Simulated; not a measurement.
## AsSe⁺, singlet in cc-pVDZ: errors against RCCSDTQ

Geometry: that of the AsSe⁺, triplet, kept fixed.

```yaml
atoms:
  - { symbol: As, position_ang: [0.0000, 0.0000, 0.0000] }
  - { symbol: Se, position_ang: [0.0000, 0.0000, 2.2751] }
```

Basis cc-pVDZ. Correlated methods freeze the noble-gas cores and the filled d shells of p-block atoms, which leaves 10 electrons in 26 orbitals. Prefix R: restricted or restricted open-shell reference. Active spaces: valence = (10e, 8o) chosen from the atoms' valence shells. No spin–orbit coupling is included, and no scalar relativity.

Full CI isn't at hand for all of this; RCCSDTQ serves as the reference, and is uncertain by about the last step of the cluster series.

* UHF ⟨S²⟩: 1.373
* T1 diagnostic (RCCSD): 0.0400
* largest doubles amplitude (RCCSD): 0.169

Q: From what is known of these methods and the diagnostics, rank them by the size of their error in total energy against RCCSDTQ in cc-pVDZ, smallest first (an estimate: the text doesn't fix the numbers).
A. MRCISD+Q (valence space)
B. RHF
C. RMP2
D. RCCSDT(Q)
E. CASSCF (valence space)

A: D (1.2 kJ/mol), A (2.5 kJ/mol), C (73.0 kJ/mol), E (383.1 kJ/mol), B (697.6 kJ/mol).

All errors are against RCCSDTQ in cc-pVDZ. Below it: RCCSDT(Q), MRCISD+Q (valence space). Within each family the higher level lies nearer, as is usual though not guaranteed.

Natural occupations of CASSCF (valence space) about the gap: 1.996 1.984 1.950 1.861 1.861 0.146 0.146 0.055; effectively unpaired electrons, Σ n²(2−n)², 0.30.

Timing: 55 timed runs behind this (inputs of 2 atoms; 2 unconverged or failed) lasted 3.2 s to 2.8 min of wall time each (median 25 s), on one thread of AMD EPYC. For example: CCSDT(Q)/cc-pVDZ (4 runs), 28 to 97 s each; CCSD(T)/cc-pVDZ (6 runs), 18 s to 1.7 min each; CCSDTQ/cc-pVDZ, 2.8 min. This isn't a like-for-like benchmark. The hosts were shared with other jobs. The program was a development build.
